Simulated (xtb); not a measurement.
**GFN2-xTB run of C3H5Cl2 (SMILES [CH2]C(Cl)CCl)**

Aim: the vertical ionisation energy of C3H5Cl2 at GFN2-xTB, from 2 runs. 

Program for the calculation: xtb 6.7.1.

14 further runs of the same task are left out: 1 that didn't finish, 13 set aside as unsound or not needed.

## (1) Starting point

C3H5Cl2 has 10 atoms, charge 0, and is taken as a doublet. SMILES: `[CH2]C(Cl)CCl`. Geometry: relaxed at GFN2-xTB. This is one conformer, not always the lowest.

Bond lengths: C1–C2 1.425 Å, C2–Cl3 1.932 Å, C2–C4 1.511 Å, C4–Cl5 1.786 Å, C1–H6 1.073 Å, C1–H7 1.074 Å, C2–H8 1.089 Å, C4–H9 1.089 Å, C4–H10 1.090 Å. Some angles: C1–C2–Cl3 106.7°, C1–C2–C4 116.4°, Cl3–C2–C4 103.6°, C2–C4–Cl5 108.6°, C1–C2–H8 114.4°, Cl3–C2–H8 100.9°, C4–C2–H8 112.7°, C2–C1–H6 120.5°, C2–C1–H7 120.4°, C2–C4–H9 111.7°.

## (2) Energy and forces at GFN2-xTB

File start.xyz:

```xyz
10

C     -0.41269    -0.47931     1.24677
C     -0.10605    -0.50813    -0.14413
Cl     1.48454    -1.58760    -0.34005
C      0.27924     0.80924    -0.77574
Cl    -1.16971     1.85121    -0.85191
H     -0.94473    -1.29131     1.70427
H      0.02108     0.26896     1.88409
H     -0.81445    -1.07283    -0.74907
H      0.63713     0.67750    -1.79575
H      1.02565     1.33227    -0.17847
```

Run with:

```
$ xtb start.xyz -u 1 --grad -P 1 | tee xtb.out
```

Output:

```text
* xtb version 6.7.1
   ID    Z sym.   atoms
    1    6 C      1, 2, 4
    2   17 Cl     3, 5
    3    1 H      6-10

           -------------------------------------------------
          |                Calculation Setup                |
           -------------------------------------------------

          program call               : xtb start.xyz -u 1 --grad -P 1
          coordinate file            : start.xyz
          omp threads                :                     1

           -------------------------------------------------
          |                 G F N 2 - x T B                 |
           -------------------------------------------------

      * Hamiltonian:
        H0-scaling (s, p, d)           1.850000    2.230000    2.230000
        zeta-weighting                 0.500000
      * Dispersion:
        s8                             2.700000
        a1                             0.520000
        a2                             5.000000
        s9                             5.000000
      * Repulsion:
        kExp                           1.500000    1.000000
        rExp                           1.000000
      * Coulomb:
        alpha                          2.000000
        third order                    shell-resolved
        anisotropic                    true
        a3                             3.000000
        a5                             4.000000
        cn-shift                       1.200000
        cn-exp                         4.000000
        max-rad                        5.000000

          ...................................................
          :                      SETUP                      :
          :.................................................:
          :  # basis functions                  37          :
          :  # atomic orbitals                  35          :
          :  # shells                           17          :
          :  # electrons                        31          :
          :  max. iterations                   250          :
          :  Hamiltonian                  GFN2-xTB          :
          :  restarted?                      false          :
          :  GBSA solvation                  false          :
          :  PC potential                    false          :
          :  electronic temp.          300.0000000     K    :
          :  accuracy                    1.0000000          :
          :  -> integral cutoff          0.2500000E+02      :
          :  -> integral neglect         0.1000000E-07      :
          :  -> SCF convergence          0.1000000E-05 Eh   :
          :  -> wf. convergence          0.1000000E-03 e    :
          :  Broyden damping             0.4000000          :
          :  net charge                          0          :
          :  unpaired electrons                  1          :
          ...................................................

 iter      E             dE          RMSdq      gap      omega  full diag
   1    -18.0744365 -0.180744E+02  0.483E+00    4.01       0.0  T
   2    -18.1219959 -0.475594E-01  0.282E+00    4.07       1.0  T
   3    -18.1245621 -0.256625E-02  0.140E+00    4.12       1.0  T
   4    -18.1254964 -0.934307E-03  0.183E-01    4.05       1.0  T
   5    -18.1255866 -0.901831E-04  0.112E-01    4.09       1.0  T
   6    -18.1256079 -0.212330E-04  0.600E-02    4.07       1.0  T
   7    -18.1256184 -0.104902E-04  0.393E-02    4.08       1.0  T
   8    -18.1256242 -0.587338E-05  0.221E-02    4.07       1.4  T
   9    -18.1256261 -0.183739E-05  0.107E-02    4.07       3.0  T
  10    -18.1256266 -0.532776E-06  0.413E-03    4.07       7.7  T
  11    -18.1256267 -0.551948E-07  0.252E-03    4.07      12.6  T
  12    -18.1256267 -0.306796E-07  0.877E-04    4.07      36.1  T
  13    -18.1256267 -0.398390E-08  0.372E-04    4.07      85.0  T

   *** convergence criteria satisfied after 13 iterations ***

         #    Occupation            Energy/Eh            Energy/eV
      -------------------------------------------------------------
         1        2.0000           -1.0633686             -28.9357
       ...           ...                  ...                  ...
        10        2.0000           -0.4919852             -13.3876
        11        2.0000           -0.4842694             -13.1776
        12        2.0000           -0.4343166             -11.8184
        13        2.0000           -0.4287120             -11.6658
        14        2.0000           -0.4259538             -11.5908
        15        2.0000           -0.4248131             -11.5598
        16        1.0000           -0.3657695              -9.9531 (HOMO)
        17                         -0.2162677              -5.8849 (LUMO)
        18                         -0.1553830              -4.2282
        19                         -0.0002856              -0.0078
        20                          0.0076248               0.2075
        21                          0.0132025               0.3593
       ...                                ...                  ...
        35                          0.3395120               9.2386
      -------------------------------------------------------------
                  HL-Gap            0.1495019 Eh            4.0682 eV
             Fermi-level           -0.3430980 Eh           -9.3362 eV

 SCC (total)                   0 d,  0 h,  0 min,  0.006 sec
 SCC setup                      ...        0 min,  0.000 sec (  1.102%)
 Dispersion                     ...        0 min,  0.000 sec (  0.694%)
 classical contributions        ...        0 min,  0.000 sec (  0.125%)
 integral evaluation            ...        0 min,  0.001 sec ( 12.849%)
 iterations                     ...        0 min,  0.004 sec ( 60.044%)
 molecular gradient             ...        0 min,  0.001 sec ( 23.429%)
 printout                       ...        0 min,  0.000 sec (  1.565%)

         :::::::::::::::::::::::::::::::::::::::::::::::::::::
         ::                     SUMMARY                     ::
         :::::::::::::::::::::::::::::::::::::::::::::::::::::
         :: total energy             -17.990212109914 Eh    ::
         :: gradient norm              0.000346701637 Eh/a0 ::
         :: HOMO-LUMO gap              4.068152787579 eV    ::
         ::.................................................::
         :: SCC energy               -18.125621020063 Eh    ::
         :: -> isotropic ES            0.011178069086 Eh    ::
         :: -> anisotropic ES         -0.000907870062 Eh    ::
         :: -> anisotropic XC          0.009271756814 Eh    ::
         :: -> dispersion             -0.006597166293 Eh    ::
         :: repulsion energy           0.135408910149 Eh    ::
         :: add. restraining           0.000000000000 Eh    ::
         :: total charge               0.000000000000 e     ::
         :::::::::::::::::::::::::::::::::::::::::::::::::::::

           -------------------------------------------------
          |                Property Printout                |
           -------------------------------------------------

    * Orbital Energies and Occupations

         #    Occupation            Energy/Eh            Energy/eV
      -------------------------------------------------------------
         1        2.0000           -1.0633686             -28.9357
       ...           ...                  ...                  ...
         4        2.0000           -0.6325387             -17.2123
         5        2.0000           -0.5935166             -16.1504
         6        2.0000           -0.5573940             -15.1675
         7        2.0000           -0.5407209             -14.7138
         8        2.0000           -0.5333218             -14.5124
         9        2.0000           -0.5033680             -13.6973
        10        2.0000           -0.4919852             -13.3876
        11        2.0000           -0.4842694             -13.1776
        12        2.0000           -0.4343166             -11.8184
        13        2.0000           -0.4287120             -11.6658
        14        2.0000           -0.4259538             -11.5908
        15        2.0000           -0.4248131             -11.5598
        16        1.0000           -0.3657695              -9.9531 (HOMO)
        17                         -0.2162677              -5.8849 (LUMO)
        18                         -0.1553830              -4.2282
        19                         -0.0002856              -0.0078
        20                          0.0076248               0.2075
        21                          0.0132025               0.3593
        22                          0.0134807               0.3668
        23                          0.0140509               0.3823
        24                          0.0155687               0.4236
        25                          0.0167215               0.4550
        26                          0.0167946               0.4570
        27                          0.0453447               1.2339
       ...                                ...                  ...
        35                          0.3395120               9.2386
      -------------------------------------------------------------
                  HL-Gap            0.1495019 Eh            4.0682 eV
             Fermi-level           -0.3430980 Eh           -9.3362 eV

     #   Z          covCN         q      C6AA      α(0)
     1   6          2.870    -0.082    30.049     8.986
     2   6          3.784     0.061    19.581     6.303
     3  17          0.924    -0.213   105.868    15.741
     4   6          3.748     0.024    20.232     6.416
     5  17          0.931    -0.187   105.013    15.678
     6   1          0.926     0.072     2.062     2.245
     7   1          0.926     0.073     2.052     2.240
     8   1          0.925     0.086     1.914     2.164
     9   1          0.925     0.083     1.950     2.184
    10   1          0.925     0.083     1.949     2.183

 Mol. C6AA /au·bohr⁶  :       1759.951058
 Mol. C8AA /au·bohr⁸  :      54963.713047
 Mol. α(0) /au        :         64.139766

Wiberg/Mayer (AO) data.
largest (>0.10) Wiberg bond orders for each atom

 ---------------------------------------------------------------------------
     #   Z sym  total        # sym  WBO       # sym  WBO       # sym  WBO
 ---------------------------------------------------------------------------
     1   6      3.416 --     2      1.237     6      0.979     7      0.978
                             3      0.192
     2   6      3.950 --     1      1.237     4      1.013     8      0.957
                             3      0.727
     3  17      0.965 --     2      0.727     1      0.192
     4   6      3.940 --     2      1.013     9      0.976    10      0.975
                             5      0.945
     5  17      1.007 --     4      0.945
     6   1      0.995 --     1      0.979
     7   1      0.995 --     1      0.978
     8   1      0.992 --     2      0.957
     9   1      0.993 --     4      0.976
    10   1      0.993 --     4      0.975
 ---------------------------------------------------------------------------

Topologies differ in total number of bonds
Writing topology from bond orders to xtbtopo.mol

molecular dipole:
                 x           y           z       tot (Debye)
 q only:       -0.119       0.040       0.253
   full:       -0.024      -0.035       0.235       0.607
molecular quadrupole (traceless):
                xx          xy          yy          xz          yz          zz
 q only:       -1.337       6.493      -2.731      -1.130       0.241       4.069
  q+dip:       -2.174       8.112      -2.809      -0.857       0.896       4.982
   full:       -0.994       6.321      -2.754      -0.992       0.656       3.748

           -------------------------------------------------
          | TOTAL ENERGY              -17.990212109914 Eh   |
          | GRADIENT NORM               0.000346701637 Eh/α |
          | HOMO-LUMO GAP               4.068152787579 eV   |
           -------------------------------------------------

------------------------------------------------------------------------
------------------------------------------------------------------------
 total:
 * wall-time:     0 d,  0 h,  0 min,  0.014 sec
 *  cpu-time:     0 d,  0 h,  0 min,  0.014 sec
 * ratio c/w:     1.000 speedup
 SCF:
 * wall-time:     0 d,  0 h,  0 min,  0.006 sec
 *  cpu-time:     0 d,  0 h,  0 min,  0.006 sec
 * ratio c/w:     1.000 speedup
```

Standard error:

```text
normal termination of xtb
```

It took 0.026 s on 1 thread of Arm Neoverse V1, shared host.

[end of part 1 of 2]
